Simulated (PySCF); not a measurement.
**Si2H4 (SMILES [SiH][SiH3]) at 6 levels**

Wanted: a comparison of 6 runs (U-r2SCAN/STO-6G, U-wB97X-V/STO-6G, UPBE/STO-6G, UPBE0/STO-6G, UMP2/STO-6G, NEVPT2(4,4)/STO-6G) of Si2H4. Input form: a Python script.

The results are computed with PySCF 2.14.0.

4 further runs of the same task are left out: 4 set aside as unsound or not needed.

### 1 The molecule

The species is Si2H4 (6 atoms), meant as a triplet with charge 0. As SMILES, `[SiH][SiH3]`. The Si2–H6 distance was set to 1.768 Å, away from the relaxed value.

Bond lengths: Si1–Si2 2.254 Å, Si1–H3 1.473 Å, Si2–H4 1.467 Å, Si2–H5 1.474 Å. Angles: Si1–Si2–H4 105.5°, Si1–Si2–H5 115.5°, Si2–Si1–H3 128.8°, H4–Si2–H5 107.9°. A long bond or contact: Si2–H6 1.768 Å.

### 2 A single-point energy at U-r2SCAN/STO-6G (run 1)

Input file run.py:

```python
from pyscf import gto, dft

mol = gto.M(
    atom='''
Si       0.404489      -1.745052       0.060257
Si      -0.218361       0.354098      -0.472753
H        1.509699      -2.186992       0.928667
H       -1.374761       0.206898      -1.363103
H        0.796689       1.156158      -1.178183
H       -0.708920       1.369020       0.889660
''',
    max_memory=1860,
    verbose=3,
    basis='sto-6g',
    spin=2,
)

mf = dft.UKS(mol)
mf.xc = 'r2scan'
mf.grids.level = 5
mf.conv_tol = 1e-10
mf.kernel()
if not mf.converged:
    mf = mf.newton().run(mf.mo_coeff, mf.mo_occ)

etot = mf.e_tot
print('E(%s) = %.9f' % ('R2SCAN', etot))
```

Started as:

```sh
$ OMP_NUM_THREADS=1 python run.py
```

What it wrote:

```text
WARN: HOMO -0.0869031275487456 >= LUMO -0.154034352846675

converged SCF energy = -579.081380775494  <S^2> = 2.0042355  2S+1 = 3.0028223
E(R2SCAN) = -579.081380775
```

It took 10 s on 1 thread of Arm Neoverse V1, shared host; peak memory 0.23 GiB.

### 3 A single-point energy at U-wB97X-V/STO-6G (run 2)

Input file job.py:

```python
from pyscf import gto, dft

mol = gto.Mole()
mol.atom = [
    ('Si', (0.404489, -1.745052, 0.060257)),
    ('Si', (-0.218361, 0.354098, -0.472753)),
    ('H', (1.509699, -2.186992, 0.928667)),
    ('H', (-1.374761, 0.206898, -1.363103)),
    ('H', (0.796689, 1.156158, -1.178183)),
    ('H', (-0.708920, 1.369020, 0.889660)),
]
mol.spin = 2
mol.verbose = 3
mol.charge = 0
mol.basis = 'sto-6g'
mol.max_memory = 1860
mol.build()

ks = dft.UKS(mol)
ks.xc = 'wb97x-v'
ks.grids.level = 5
ks.conv_tol = 1e-10
ks.nlcgrids.level = 1
ks.kernel()
if not ks.converged:
    ks = ks.newton().run(ks.mo_coeff, ks.mo_occ)

e_final = ks.e_tot
print('E = %.10f Eh' % e_final)
```

Started as:

```sh
$ OMP_NUM_THREADS=1 python job.py
```

What it wrote:

```text
WARN: HOMO -0.0338178441195797 >= LUMO -0.121897541147902

converged SCF energy = -579.018989982667  <S^2> = 2.0020754  2S+1 = 3.0013833
E = -579.0189899827 Eh
```

Wall time 35 s (1 thread of Arm Neoverse V1, shared host); peak memory 0.21 GiB.

Run 3 isn't shown in full; the table further down has it.

### 4 The energy at UPBE0/STO-6G (run 4)

Input file run.py:

```python
from pyscf import gto, dft

mol = gto.Mole()
mol.atom = [
    ('Si', (0.404489, -1.745052, 0.060257)),
    ('Si', (-0.218361, 0.354098, -0.472753)),
    ('H', (1.509699, -2.186992, 0.928667)),
    ('H', (-1.374761, 0.206898, -1.363103)),
    ('H', (0.796689, 1.156158, -1.178183)),
    ('H', (-0.708920, 1.369020, 0.889660)),
]
mol.spin = 2
mol.verbose = 3
mol.max_memory = 1860
mol.basis = 'sto-6g'
mol.build()

calc0 = dft.UKS(mol)
calc0.xc = 'pbe0'
calc0.conv_tol = 1e-10
calc0.grids.level = 5
calc0.kernel()
if not calc0.converged:
    calc0 = calc0.newton().run(calc0.mo_coeff, calc0.mo_occ)

e_tot = calc0.e_tot
print('E(%s) = %.9f' % ('PBE0', e_tot))
```

Started as:

```sh
$ OMP_NUM_THREADS=1 python run.py
```

What it wrote:

```text
WARN: HOMO -0.0720082676842272 >= LUMO -0.145089577512195

converged SCF energy = -578.870741305578  <S^2> = 2.0027595  2S+1 = 3.0018391
E(PBE0) = -578.870741306
```

Wall time 6.3 s (1 thread of Arm Neoverse V1, shared host); peak memory 0.21 GiB.

Run 5 isn't shown in full; the table further down has it.

### 5 A single-point energy at NEVPT2(4,4)/STO-6G (run 6)

Input file input.xyz:

```xyz
6

Si     0.404489    -1.745052     0.060257
Si    -0.218361     0.354098    -0.472753
H      1.509699    -2.186992     0.928667
H     -1.374761     0.206898    -1.363103
H      0.796689     1.156158    -1.178183
H     -0.708920     1.369020     0.889660
```

Input file input.py:

```python
import numpy
from pyscf import gto, scf, mp, mcscf, mrpt

mol = gto.M(
    atom='input.xyz',
    max_memory=1860,
    basis='sto-6g',
    spin=2,
    verbose=3,
)

myscf = scf.ROHF(mol)
myscf.conv_tol = 1e-10
myscf.kernel()
if not myscf.converged:
    myscf = myscf.newton().run(myscf.mo_coeff, myscf.mo_occ)

pt = mp.MP2(scf.addons.convert_to_uhf(myscf)).run()
noons, natorbs = mcscf.addons.make_natural_orbitals(pt)
print('natural occupations', numpy.round(noons[:40], 4))
cas = mcscf.CASSCF(myscf, 4, 4)
cas.fix_spin_(ss=2.0)
cas.natorb = True
cas.kernel(natorbs)
e_pt2 = mrpt.NEVPT(cas).kernel()
e_final = cas.e_tot + e_pt2
print('E = %.10f Eh' % e_final)
```

Started as:

```sh
$ OMP_NUM_THREADS=1 python input.py
```

What it wrote:

```text
converged SCF energy = -577.972346936494
E(UMP2) = -578.042553937043  E_corr = -0.0702070005488676
E(SCS-UMP2) = -578.052414532296  E_corr = -0.0800675958021191
natural occupations [2.     2.     2.     1.9999 1.9999 1.9998 1.9998 1.9998 1.9998 1.9998
 1.9926 1.99   1.9868 1.9857 1.9777 1.0001 0.9999 0.0227 0.0142 0.0122
 0.011  0.0084]
CASSCF energy = -577.998864668163
CASCI E = -577.998864668163  E(CI) = -2.85480717220639  S^2 = 2.0000000
Sr    (-1)',   E = -0.00035956094222
Si    (+1)',   E = -0.00040438564880
Sijrs (0)  ,   E = -0.03677290019819
Sijr  (+1) ,   E = -0.00671739386629
Srsi  (-1) ,   E = -0.00451404349368
Srs   (-2) ,   E = -0.00024624335819
Sij   (+2) ,   E = -0.00067494806548
Sir   (0)' ,   E = -0.00511088181013
Nevpt2 Energy = -0.054800357382985
E = -578.0536650255 Eh
```

It took 1.3 s on 1 thread of Arm Neoverse V1, shared host; peak memory 0.12 GiB.

### 6 The series

| run | level | nlc grid | integration grid | energy (Eh) | dipole moment (D) of the reference | HOMO energy (eV) | LUMO energy (eV) | wall time |
| --- | --- | --- | --- | --- | --- | --- | --- | --- |
| 1 | U-r2SCAN/STO-6G | – | 5 | -579.081381 | 0.97 | -1.07 | 0.64 | 10 s |
| 2 | U-wB97X-V/STO-6G | 1 | 5 | -579.018990 | 0.84 | -4.20 | 3.19 | 35 s |
| 3 | UPBE/STO-6G | – | 5 | -578.788091 | 0.86 | -0.64 | 0.01 | 6.3 s |
| 4 | UPBE0/STO-6G | – | 5 | -578.870741 | 0.85 | -1.94 | 1.18 | 6.3 s |
| 5 | UMP2/STO-6G | – | – | -578.038439 | 1.09 | -5.27 | 6.13 | 1.3 s |
| 6 | NEVPT2(4,4)/STO-6G | – | – | -578.053665 | 1.11 | – | – | 1.3 s |

### 7 Results

```
                                   quantity          value
                        run 6: total energy  -578.05367 Eh
run 6: dipole moment (Hartree–Fock density)         1.11 D
```

**Reading.** Over runs 1, 2, 3, 4 the dipole moment (its size) runs from 0.84 D (U-wB97X-V/STO-6G) to 0.97 D (U-r2SCAN/STO-6G). Totals of different functionals can't be ranked against each other. In runs 1, 2, 3, 4, 5, 6 the basis is minimal, so the values are rough. All runs together took 61 s, the longest 35 s.
